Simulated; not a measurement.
Molecule: fluorosilane, sum formula SiH3F (charge 0, singlet). SMILES: F[SiH3]
Geometry: optimised at B3LYP-D3(BJ)/def2-TZVP.

Computed values are from the program. Valence correlation only, unless marked. Open shells are spin-unrestricted. No spin-orbit coupling. No relativistic terms. Basis-set limits of correlation are two-point, X^-3; Hartree-Fock from the larger set (for Q and 5 zeta extrapolated as (X+1)exp(-9√X)).

- atomisation energy De: 1602.8 kJ/mol at CCSD(T)/CBS(cc-pV(Q+d)Z,cc-pV(5+d)Z)
- total energy: -390.7201 Eh at CCSD(T)/CBS(cc-pV(Q+d)Z,cc-pV(5+d)Z)
- dipole moment: 1.34 D at CCSD(T)/aug-cc-pV(D+d)Z
- T1 diagnostic: 0.011 at CCSD/cc-pV(5+d)Z
